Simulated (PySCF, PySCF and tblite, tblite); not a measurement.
# C5H8: conformers and averaged spectra, part 2 of 3

PySCF and tblite. Atoms count from 0. The steps go on from the part before.

### 8 Single-point energy, conformer 2: PBE0/def2-TZVP in chloroform

The job: settings as JSON, then the geometry in Å.

```
{"job": {"xc": "PBE0", "basis": "def2-TZVP", "solvent": "chloroform", "kind": "sp"}, "charge": 0, "multiplicity": 1}
C      1.907241     0.033496    -0.205374
C      0.961680     0.654272    -0.916548
C     -0.502992     0.435964    -0.825516
C     -1.069101    -0.934030    -0.537042
C     -1.162186     0.131978     0.498949
H      2.964698     0.267834    -0.347476
H      1.670710    -0.729495     0.544059
H      1.275472     1.406901    -1.648533
H     -1.089433     1.052397    -1.512204
H     -0.343872    -1.739598    -0.390417
H     -1.978322    -1.233702    -1.065237
H     -2.137073     0.583684     0.701582
H     -0.501210     0.070788     1.368330
```

Log:

```text
coarse grid: 10392 points
cycle   1  E = -195.0948076299  dE =  5.390e-01  |g| = 3.580e-01  |ddm| = 2.533e+00
cycle   2  E = -195.0914234945  dE =  3.384e-03  |g| = 3.858e-01  |ddm| = 6.443e-01
cycle   3  E = -195.1302181057  dE = -3.879e-02  |g| = 2.730e-02  |ddm| = 3.653e-01
cycle   4  E = -195.1303290950  dE = -1.110e-04  |g| = 1.570e-02  |ddm| = 3.713e-02
cycle   5  E = -195.1303855608  dE = -5.647e-05  |g| = 4.110e-03  |ddm| = 1.249e-02
cycle   6  E = -195.1303896197  dE = -4.059e-06  |g| = 1.110e-03  |ddm| = 3.549e-03
final grid: 99016 points
cycle   7  E = -195.1180844292  dE = -6.879e-05  |g| = 7.381e-03  |ddm| = 1.067e-01
cycle   8  E = -195.1180812647  dE =  3.164e-06  |g| = 8.197e-03  |ddm| = 1.540e-02
cycle   9  E = -195.1180980484  dE = -1.678e-05  |g| = 6.131e-04  |ddm| = 6.270e-03
cycle  10  E = -195.1180981128  dE = -6.434e-08  |g| = 3.272e-04  |ddm| = 7.276e-04
cycle  11  E = -195.1180981383  dE = -2.555e-08  |g| = 8.709e-05  |ddm| = 3.096e-04
cycle  12  E = -195.1180981400  dE = -1.638e-09  |g| = 2.818e-05  |ddm| = 7.844e-05
cycle  13  E = -195.1180981402  dE = -2.014e-10  |g| = 3.471e-06  |ddm| = 2.214e-05
converged SCF energy = -195.1180981402
```

It took 7 s on 1 thread of Arm Neoverse V2, shared host; peak memory 0.87 GiB.

This run: HOMO -6.86 eV, LUMO 0.16 eV; dipole 0.71 D.

### 9 Couplings, conformer 1: B3LYP/pcJ-1

The job: settings as JSON, then the geometry in Å.

```
{"job": {"xc": "B3LYP", "basis": "pcJ-1", "kind": "j"}, "charge": 0, "multiplicity": 1}
C      2.265740    -0.213256    -0.088472
C      0.968621    -0.405232    -0.340401
C     -0.141277     0.335812     0.283981
C     -1.384319     0.639118    -0.517039
C     -1.441753    -0.372020     0.578124
H      3.036620    -0.802888    -0.590315
H      2.601700     0.541145     0.630030
H      0.674412    -1.173218    -1.068405
H      0.166823     1.099309     1.005461
H     -1.414897     0.285092    -1.551517
H     -1.863055     1.609455    -0.362086
H     -1.961008    -0.114044     1.504734
H     -1.511993    -1.428788     0.304840
```

Log:

```text
coarse grid: 10392 points
cycle   1  E = -195.2219218207  dE =  4.851e-01  |g| = 4.012e-01  |ddm| = 2.803e+00
cycle   2  E = -195.2128282483  dE =  9.094e-03  |g| = 4.478e-01  |ddm| = 7.246e-01
cycle   3  E = -195.2660246621  dE = -5.320e-02  |g| = 3.324e-02  |ddm| = 3.998e-01
cycle   4  E = -195.2660574866  dE = -3.282e-05  |g| = 2.881e-02  |ddm| = 5.194e-02
cycle   5  E = -195.2662494527  dE = -1.920e-04  |g| = 7.812e-03  |ddm| = 2.741e-02
cycle   6  E = -195.2662635185  dE = -1.407e-05  |g| = 2.467e-03  |ddm| = 6.538e-03
cycle   7  E = -195.2662649404  dE = -1.422e-06  |g| = 2.199e-04  |ddm| = 1.818e-03
final grid: 99016 points
cycle   8  E = -195.3091062622  dE = -9.371e-05  |g| = 5.506e-03  |ddm| = 2.122e-02
cycle   9  E = -195.3091030263  dE =  3.236e-06  |g| = 6.442e-03  |ddm| = 9.939e-03
cycle  10  E = -195.3091137416  dE = -1.072e-05  |g| = 8.899e-04  |ddm| = 5.875e-03
cycle  11  E = -195.3091138004  dE = -5.884e-08  |g| = 7.499e-04  |ddm| = 1.246e-03
cycle  12  E = -195.3091139422  dE = -1.418e-07  |g| = 7.080e-05  |ddm| = 5.426e-04
cycle  13  E = -195.3091139433  dE = -1.100e-09  |g| = 1.241e-05  |ddm| = 5.572e-05
cycle  14  E = -195.3091139434  dE = -3.541e-11  |g| = 2.047e-06  |ddm| = 1.162e-05
converged SCF energy = -195.3091139434

Indirect spin-spin couplings (Hz)
  i      j    bonds     total        FC       PSO       DSO        SD
  0 C    1 C    1     77.779    87.437    -9.799     0.140         -
  0 C    2 C    2      2.563     2.831    -0.236    -0.032         -
  0 C    3 C    3      3.239     3.304     0.010    -0.075         -
  0 C    4 C    3      3.231     3.296     0.010    -0.075         -
  0 C    5 H    1    169.744   168.585     0.641     0.519         -
  0 C    6 H    1    164.227   163.045     0.630     0.552         -
  0 C    7 H    2      0.197     1.886    -1.182    -0.507         -
  0 C    8 H    3      5.099     5.457    -0.334    -0.024         -
  0 C    9 H    4     -0.213    -0.178     0.199    -0.234         -
  0 C   10 H    4      0.317     0.375     0.237    -0.295         -
  0 C   11 H    4      0.314     0.372     0.236    -0.294         -
  0 C   12 H    4     -0.213    -0.179     0.198    -0.233         -
  1 C    2 C    1     58.261    60.203    -2.183     0.241         -
  1 C    3 C    2     -2.039    -1.776    -0.251    -0.012         -
  1 C    4 C    2     -2.060    -1.797    -0.251    -0.011         -
  1 C    5 H    2     -0.397     1.373    -1.260    -0.510         -
  1 C    6 H    2     -1.366     0.508    -1.382    -0.492         -
  1 C    7 H    1    157.648   156.538     0.271     0.839         -
  1 C    8 H    2      1.702     2.133    -0.228    -0.203         -
  1 C    9 H    3      6.370     6.408    -0.130     0.092         -
  1 C   10 H    3      3.153     3.214     0.332    -0.392         -
  1 C   11 H    3      3.144     3.204     0.332    -0.392         -
  1 C   12 H    3      6.367     6.404    -0.130     0.093         -
  2 C    3 C    1     14.362    15.017    -0.851     0.196         -
  2 C    4 C    1     14.319    14.974    -0.851     0.196         -
  2 C    5 H    3     14.926    15.016     0.345    -0.436         -
  2 C    6 H    3      8.974     9.153    -0.233     0.054         -
  2 C    7 H    2      3.870     4.070    -0.023    -0.177         -
  2 C    8 H    1    165.811   164.184     0.593     1.035         -
  2 C    9 H    2     -2.163    -2.309     0.417    -0.270         -
  2 C   10 H    2     -1.550    -1.653     0.381    -0.278         -
  2 C   11 H    2     -1.552    -1.655     0.381    -0.278         -
  2 C   12 H    2     -2.162    -2.308     0.417    -0.270         -
  3 C    4 C    1     15.380    16.323    -1.108     0.166         -
  3 C    5 H    4     -1.192    -1.161     0.264    -0.295         -
  3 C    6 H    4     -1.369    -1.322     0.187    -0.234         -
  3 C    7 H    3      2.768     2.714     0.052     0.002         -
  3 C    8 H    2     -0.958    -1.030     0.369    -0.297         -
  3 C    9 H    1    168.672   167.142     0.734     0.796         -
  3 C   10 H    1    170.414   168.884     0.761     0.769         -
  3 C   11 H    2     -2.149    -2.216     0.451    -0.384         -
  3 C   12 H    2     -1.675    -1.734     0.423    -0.364         -
  4 C    5 H    4     -1.210    -1.179     0.264    -0.295         -
  4 C    6 H    4     -1.382    -1.335     0.186    -0.233         -
  4 C    7 H    3      2.748     2.694     0.053     0.001         -
  4 C    8 H    2     -0.975    -1.046     0.368    -0.297         -
  4 C    9 H    2     -1.678    -1.737     0.424    -0.364         -
  4 C   10 H    2     -2.147    -2.214     0.451    -0.384         -
  4 C   11 H    1    170.411   168.880     0.761     0.770         -
  4 C   12 H    1    168.711   167.181     0.734     0.796         -
  5 H    6 H    2      1.917     1.668     3.745    -3.496         -
  5 H    7 H    3     11.457    11.905     0.118    -0.567         -
  5 H    8 H    4     -0.500    -0.309     1.461    -1.652         -
  5 H    9 H    5      0.155     0.241     0.662    -0.748         -
  5 H   10 H    5     -0.313    -0.224     1.108    -1.197         -
  5 H   11 H    5     -0.314    -0.224     1.107    -1.196         -
  5 H   12 H    5      0.159     0.245     0.660    -0.746         -
  6 H    7 H    3     17.938    18.466     2.672    -3.200         -
  6 H    8 H    4     -0.486    -0.463    -1.365     1.342         -
  6 H   10 H    5     -0.366    -0.282     0.636    -0.720         -
  6 H   11 H    5     -0.366    -0.282     0.632    -0.716         -
  7 H    8 H    3     10.821    10.961     2.737    -2.878         -
  7 H    9 H    4     -0.305    -0.375    -1.174     1.244         -
  7 H   10 H    4     -0.230    -0.180     1.595    -1.645         -
  7 H   11 H    4     -0.232    -0.182     1.597    -1.647         -
  7 H   12 H    4     -0.307    -0.377    -1.170     1.239         -
  8 H    9 H    3      5.328     5.375     2.668    -2.715         -
  8 H   10 H    3      9.292     9.346     0.143    -0.197         -
  8 H   11 H    3      9.309     9.363     0.142    -0.196         -
  8 H   12 H    3      5.324     5.372     2.667    -2.715         -
  9 H   10 H    2     -5.438    -5.588     3.100    -2.951         -
  9 H   11 H    3      7.010     7.068     2.752    -2.810         -
  9 H   12 H    3     10.631    10.700     0.314    -0.383         -
 10 H   11 H    3     10.032    10.108     0.432    -0.508         -
 10 H   12 H    3      7.013     7.071     2.752    -2.810         -
 11 H   12 H    2     -5.425    -5.574     3.101    -2.951         -
```

Wall time 16 s (1 thread of Arm Neoverse V2, shared host); peak memory 0.91 GiB.

This run: HOMO -6.63 eV, LUMO 0.23 eV; dipole 0.56 D.

### 10 Couplings, conformer 2: B3LYP/pcJ-1

The job: settings as JSON, then the geometry in Å.

```
{"job": {"xc": "B3LYP", "basis": "pcJ-1", "kind": "j"}, "charge": 0, "multiplicity": 1}
C      1.907241     0.033496    -0.205374
C      0.961680     0.654272    -0.916548
C     -0.502992     0.435964    -0.825516
C     -1.069101    -0.934030    -0.537042
C     -1.162186     0.131978     0.498949
H      2.964698     0.267834    -0.347476
H      1.670710    -0.729495     0.544059
H      1.275472     1.406901    -1.648533
H     -1.089433     1.052397    -1.512204
H     -0.343872    -1.739598    -0.390417
H     -1.978322    -1.233702    -1.065237
H     -2.137073     0.583684     0.701582
H     -0.501210     0.070788     1.368330
```

Log:

```text
coarse grid: 10392 points
cycle   1  E = -195.2183949351  dE =  4.831e-01  |g| = 4.037e-01  |ddm| = 2.800e+00
cycle   2  E = -195.2053214970  dE =  1.307e-02  |g| = 4.681e-01  |ddm| = 7.407e-01
cycle   3  E = -195.2626083966  dE = -5.729e-02  |g| = 3.453e-02  |ddm| = 4.198e-01
cycle   4  E = -195.2627546946  dE = -1.463e-04  |g| = 2.074e-02  |ddm| = 4.838e-02
cycle   5  E = -195.2628509982  dE = -9.630e-05  |g| = 5.738e-03  |ddm| = 2.024e-02
cycle   6  E = -195.2628584742  dE = -7.476e-06  |g| = 2.082e-03  |ddm| = 6.034e-03
final grid: 99016 points
cycle   7  E = -195.3054074739  dE = -9.721e-05  |g| = 6.675e-03  |ddm| = 2.358e-02
cycle   8  E = -195.3053958322  dE =  1.164e-05  |g| = 9.521e-03  |ddm| = 1.179e-02
cycle   9  E = -195.3054177486  dE = -2.192e-05  |g| = 1.508e-03  |ddm| = 7.308e-03
cycle  10  E = -195.3054182394  dE = -4.908e-07  |g| = 6.556e-04  |ddm| = 1.687e-03
cycle  11  E = -195.3054183484  dE = -1.091e-07  |g| = 8.796e-05  |ddm| = 5.664e-04
cycle  12  E = -195.3054183502  dE = -1.751e-09  |g| = 1.948e-05  |ddm| = 8.359e-05
cycle  13  E = -195.3054183503  dE = -8.816e-11  |g| = 4.508e-06  |ddm| = 2.041e-05
converged SCF energy = -195.3054183503

Indirect spin-spin couplings (Hz)
  i      j    bonds     total        FC       PSO       DSO        SD
  0 C    1 C    1     78.779    88.464    -9.830     0.146         -
  0 C    2 C    2     -1.334    -0.956    -0.341    -0.038         -
  0 C    3 C    3      3.264     3.221     0.056    -0.012         -
  0 C    4 C    3      3.222     3.176     0.059    -0.013         -
  0 C    5 H    1    172.467   171.306     0.617     0.544         -
  0 C    6 H    1    160.688   159.431     0.643     0.614         -
  0 C    7 H    2     -0.319     1.398    -1.211    -0.506         -
  0 C    8 H    3      6.891     7.020     0.396    -0.524         -
  0 C    9 H    4     -0.302    -0.246    -0.248     0.191         -
  0 C   12 H    4     -0.311    -0.255    -0.244     0.189         -
  1 C    2 C    1     57.950    59.571    -1.860     0.239         -
  1 C    3 C    2     -2.542    -2.308    -0.217    -0.017         -
  1 C    4 C    2     -2.562    -2.325    -0.220    -0.017         -
  1 C    5 H    2      0.017     1.801    -1.281    -0.503         -
  1 C    6 H    2     -2.176    -0.267    -1.437    -0.472         -
  1 C    7 H    1    160.755   159.663     0.313     0.778         -
  1 C    8 H    2     -0.378     0.010    -0.202    -0.186         -
  1 C    9 H    3      5.571     5.736    -0.211     0.046         -
  1 C   10 H    3      2.735     2.796     0.333    -0.395         -
  1 C   11 H    3      2.729     2.790     0.333    -0.394         -
  1 C   12 H    3      5.594     5.752    -0.207     0.049         -
  2 C    3 C    1     13.807    14.514    -0.906     0.198         -
  2 C    4 C    1     13.732    14.435    -0.901     0.198         -
  2 C    5 H    3     12.781    12.920     0.307    -0.445         -
  2 C    6 H    3      7.528     7.577    -0.026    -0.023         -
  2 C    7 H    2      7.160     7.449    -0.128    -0.160         -
  2 C    8 H    1    167.323   165.616     0.708     0.999         -
  2 C    9 H    2     -2.583    -2.743     0.401    -0.241         -
  2 C   10 H    2     -1.380    -1.475     0.377    -0.282         -
  2 C   11 H    2     -1.388    -1.484     0.378    -0.283         -
  2 C   12 H    2     -2.571    -2.731     0.400    -0.240         -
  3 C    4 C    1     15.179    16.402    -1.393     0.170         -
  3 C    5 H    4     -1.179    -1.189     0.331    -0.322         -
  3 C    6 H    4     -0.960    -0.963    -0.154     0.156         -
  3 C    7 H    3      2.697     2.744     0.372    -0.419         -
  3 C    8 H    2     -1.400    -1.486     0.379    -0.293         -
  3 C    9 H    1    170.176   168.728     0.623     0.825         -
  3 C   10 H    1    168.918   167.414     0.728     0.776         -
  3 C   11 H    2     -2.593    -2.602     0.387    -0.377         -
  3 C   12 H    2     -1.347    -1.350     0.350    -0.348         -
  4 C    5 H    4     -1.238    -1.248     0.331    -0.321         -
  4 C    6 H    4     -1.007    -1.008    -0.151     0.151         -
  4 C    7 H    3      2.610     2.657     0.369    -0.416         -
  4 C    8 H    2     -1.423    -1.510     0.380    -0.293         -
  4 C    9 H    2     -1.348    -1.350     0.350    -0.348         -
  4 C   10 H    2     -2.595    -2.605     0.387    -0.377         -
  4 C   11 H    1    168.893   167.391     0.727     0.776         -
  4 C   12 H    1    170.259   168.815     0.620     0.824         -
  5 H    6 H    2      0.842     0.572     3.593    -3.323         -
  5 H    7 H    3     12.484    12.943     0.115    -0.573         -
  5 H    8 H    4      0.490     0.615     1.575    -1.699         -
  5 H   10 H    5     -0.361    -0.275     1.343    -1.429         -
  5 H   11 H    5     -0.359    -0.273     1.342    -1.427         -
  6 H    7 H    3     18.900    19.428     2.666    -3.194         -
  6 H    8 H    4     -0.650    -0.519     1.749    -1.880         -
  6 H   10 H    5     -0.281    -0.210     1.060    -1.131         -
  6 H   11 H    5     -0.278    -0.206     1.067    -1.138         -
  7 H    8 H    3      8.140     8.207    -0.193     0.126         -
  7 H    9 H    4     -0.256    -0.117     1.347    -1.486         -
  7 H   12 H    4     -0.239    -0.101     1.332    -1.470         -
  8 H    9 H    3      5.478     5.528     2.663    -2.713         -
  8 H   10 H    3      9.506     9.565     0.152    -0.211         -
  8 H   11 H    3      9.517     9.576     0.153    -0.212         -
  8 H   12 H    3      5.458     5.508     2.662    -2.712         -
  9 H   10 H    2     -4.856    -5.008     3.064    -2.912         -
  9 H   11 H    3      7.539     7.608     2.717    -2.786         -
  9 H   12 H    3     10.603    10.667     0.242    -0.305         -
 10 H   11 H    3     10.778    10.863     0.409    -0.494         -
 10 H   12 H    3      7.561     7.630     2.719    -2.788         -
 11 H   12 H    2     -4.824    -4.976     3.066    -2.914         -
```

It took 16 s on 1 thread of Arm Neoverse V2, shared host; peak memory 0.91 GiB.

This run: HOMO -6.63 eV, LUMO 0.03 eV; dipole 0.54 D.

### 11 Excited states, conformer 1: wB97X-D/def2-SVPD in chloroform

The job: settings as JSON, then the geometry in Å.

```
{"job": {"xc": "wB97X-D", "basis": "def2-SVPD", "nstates": 8, "ntriplets": 0, "solvent": "chloroform", "kind": "uv"}, "charge": 0, "multiplicity": 1}
C      2.265740    -0.213256    -0.088472
C      0.968621    -0.405232    -0.340401
C     -0.141277     0.335812     0.283981
C     -1.384319     0.639118    -0.517039
C     -1.441753    -0.372020     0.578124
H      3.036620    -0.802888    -0.590315
H      2.601700     0.541145     0.630030
H      0.674412    -1.173218    -1.068405
H      0.166823     1.099309     1.005461
H     -1.414897     0.285092    -1.551517
H     -1.863055     1.609455    -0.362086
H     -1.961008    -0.114044     1.504734
H     -1.511993    -1.428788     0.304840
```

Log:

```text
coarse grid: 10392 points
cycle   1  E = -195.0474886506  dE =  7.067e-01  |g| = 2.218e-01  |ddm| = 5.391e+00
cycle   2  E = -195.0606028907  dE = -1.311e-02  |g| = 1.142e-01  |ddm| = 8.172e-01
cycle   3  E = -195.0639301561  dE = -3.327e-03  |g| = 2.639e-02  |ddm| = 2.434e-01
cycle   4  E = -195.0641370106  dE = -2.069e-04  |g| = 9.411e-03  |ddm| = 1.103e-01
cycle   5  E = -195.0641596352  dE = -2.262e-05  |g| = 2.216e-03  |ddm| = 2.329e-02
cycle   6  E = -195.0641614908  dE = -1.856e-06  |g| = 4.596e-04  |ddm| = 1.216e-02
final grid: 99016 points
cycle   7  E = -195.0967839514  dE = -1.010e-04  |g| = 3.097e-03  |ddm| = 1.998e-01
cycle   8  E = -195.0967861814  dE = -2.230e-06  |g| = 1.944e-03  |ddm| = 2.219e-02
cycle   9  E = -195.0967870204  dE = -8.391e-07  |g| = 5.589e-04  |ddm| = 5.013e-03
cycle  10  E = -195.0967871089  dE = -8.846e-08  |g| = 1.808e-04  |ddm| = 2.055e-03
cycle  11  E = -195.0967871170  dE = -8.155e-09  |g| = 3.463e-05  |ddm| = 3.589e-04
cycle  12  E = -195.0967871175  dE = -4.677e-10  |g| = 9.954e-06  |ddm| = 1.700e-04
converged SCF energy = -195.0967871175

Static polarisability (au): isotropic 76.246, principal 63.578 65.004 100.157

Singlet excitations
state   eV       nm        f      main configurations
  1   6.7312    184.2   0.69132   H->L 0.96
  2   7.2407    171.2   0.06919   H->L+1 0.68, H->L+3 0.18, H->L+2 0.08
  3   7.5371    164.5   0.00158   H->L+2 0.63, H->L+3 0.32
  4   7.9152    156.6   0.00061   H->L+3 0.43, H->L+1 0.23, H->L+2 0.22
  5   8.0777    153.5   0.00076   H-1->L 0.71, H-3->L 0.24
  6   8.2763    149.8   0.00018   H-3->L 0.69, H-1->L 0.24
  7   8.2877    149.6   0.00351   H->L+4 0.92
  8   8.7660    141.4   0.02312   H->L+5 0.83
```

Run time: 15 s. Hardware: 1 thread of Arm Neoverse V2, shared host; peak memory 0.84 GiB.

Key values: HOMO -8.73 eV, LUMO 2.13 eV; dipole 0.73 D; S1 6.73 eV.

[end of part 2 of 3]
